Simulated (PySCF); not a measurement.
Work out the structure from these simulated measurements.

Formula: C4H8S.

| Item | Value |
| --- | --- |
| NMR, other nuclei | isotropic shieldings of nuclei other than C and H, by class: 641 (1 S) ppm [GIAO PBE0/pcSseg-1] |
| 1H NMR | chemical shifts (computed TMS as zero) by class: 2.28 (2 H), 1.63 (6 H) ppm [GIAO PBE0/pcSseg-1] |
| Dipole | 2.22 D [PBE0/pcSseg-1] |
| 13C NMR | chemical shifts (computed TMS as zero) by class: 42.8 (1 C), 37.0 (1 C), 31.0 (2 C) ppm [GIAO PBE0/pcSseg-1] |
| Rotational structure | rotational constants A, B, C: 5.573, 3.521, 3.043 GHz [GFN2-xTB] |

Electronic properties: PySCF, gas phase, density fitting. Levels stand in brackets. Isolated species at its GFN2-xTB geometry, gas phase. NMR values are class means; diastereotopic atoms form classes of their own.

Task: What is the compound? Reason from the data.

Result: Numbering: `[CH3:1][C:2]1([CH3:3])[CH2:4][S:5]1`. Its formula, C4H8S, gives 1 degree of unsaturation: 1 ring and 0 π bonds in the structure found. 4 carbons fall into 3 classes; from least to most shielded: ring sp3 carbon bound to sulfur [C2] (42.8 ppm), ring sp3 carbon bound to sulfur [C4] (37.0 ppm), methyl carbon [C1/C3] (31.0 ppm, 2 C). Hydrogen classes from least to most shielded: 2 H on an sp3 carbon bound to sulfur, C4 (2.28 ppm), 6 H on 2 methyl carbons, C1/C3 (1.63 ppm, a mean of values up to 1.0 ppm apart in this geometry). The other shieldings belong to: 641 ppm, sulfide sulfur [S5]. The optimised geometry has point group Cs and is an asymmetric top. Structure: 2,2-dimethylthiirane, `C1(C)(C)CS1`. Computed isomers that give other values at the same levels: `C=CSCC` (13C chemical shifts (computed TMS as zero) by class: 141.3 (1 C), 108.3 (1 C), 29.6 (1 C), 14.9 (1 C) ppm); `C[C@@H]1S[C@H]1C` (smallest rotational constant: 2.398 GHz; this holds for the one conformer computed); `CC1CSC1` (13C chemical shifts (computed TMS as zero) by class: 37.4 (2 C), 35.8 (1 C), 25.3 (1 C) ppm). The assignments are read from this structure; whether some other isomer fits the data as well wasn't checked.

Cost: 4 timed runs behind this (inputs of 13 atoms) needed 10 to 14 s of wall time each, on one thread of Arm Neoverse V1 (where recorded). Some hosts were shared, so the times are rough.
